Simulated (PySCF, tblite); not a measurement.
Isomers of C5H9O (doublet state), one GFN2-xTB conformer each. Single-point energies are computed at B3LYP/pcH-1 (PySCF, gas phase, no added dispersion term), electronic only. GFN2-xTB treats the open shell by occupation alone, and not every SCF solution was tested for stability.

**Question.** Rank them by B3LYP/pcH-1 energy, lowest first (kcal/mol).
A. `[OH:1][CH2:2][CH2:3][C:4]1[CH2:5][CH2:6]1` (doublet state) with H–O1–C2–C3 55°, O1–C2–C3–C4 -61°, C2–C3–C4–C5 170°
B. `[CH2:1][CH2:2][C:3](=[O:4])[CH2:5][CH3:6]` (doublet state) with H–C1–C2–C3 86° and -85°, C1–C2–C3–O4 -91°, C2–C3–C5–C6 89°
C. `[CH3:1][O:2][CH2:3][C@H:4]1[CH:5][CH2:6]1` (doublet state) with C1–O2–C3–C4 180°, O2–C3–C4–C5 -155°
D. `[CH3:1][CH2:2][CH2:3][CH:4][CH:5]=[O:6]` (doublet state) with C1–C2–C3–C4 178°, C2–C3–C4–C5 143°, C3–C4–C5–O6 -3°

**Answer.** D (0.0), B (13.3), A (38.8), C (50.7).

As drawn, the highest has a three-membered ring, which the lowest lacks. GFN2-xTB itself gives, in the same order: 0.0, 8.4, 26.5, 33.9. Both levels put the same isomer lowest; measured from each level's own lowest isomer, the values differ by up to 16.8 kcal/mol (COC[C@H]1[CH]C1: 33.9 against 50.7).

**Question.** What happens when harmonic zero-point energies from GFN2-xTB frequencies are added?

**Answer.** 
| SMILES | ZPE (kcal/mol) | electronic (kcal/mol) | with ZPE (kcal/mol) |
| --- | --- | --- | --- |
| CCC[CH]C=O | 78.8 | 0.0 | 0.0 |
| [CH2]CC(=O)CC | 78.3 | 13.3 | 12.8 |
| OCC[C]1CC1 | 79.1 | 38.8 | 39.1 |
| COC[C@H]1[CH]C1 | 78.4 | 50.7 | 50.4 |

The zero-point energies span 0.8 kcal/mol. The order is unchanged.

Wall times with 15 atoms in the input: PySCF (4 runs), 69 to 92 s each. They ran on one thread of various AMD EPYC, Arm Neoverse and Intel Xeon processors. The times give a sense of scale. The hosts were shared with other jobs.
